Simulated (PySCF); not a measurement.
Gas-phase reaction: 2 CH₃COOH + H₂ = 2 HCOOH + 2 CH₃

Method: PySCF energies plus ideal-gas RRHO corrections (1 bar). The comparison is the NASA 1993 polynomial table, which mixes measured and estimated data. † marks an energy on the PBE0/def2-TZVP geometry and frequencies. Open shells (unrestricted): CH₃ (multiplicity 2); the rest are closed-shell singlets.

r2SCAN/def2-TZVP† gives ΔH°(298 K) = 369.4 kJ.

**Question.** What does HF/def2-TZVP† give, and where does the table lie?

**Answer.** HF/def2-TZVP†: 251.3 kJ. Table: 401.2 kJ.
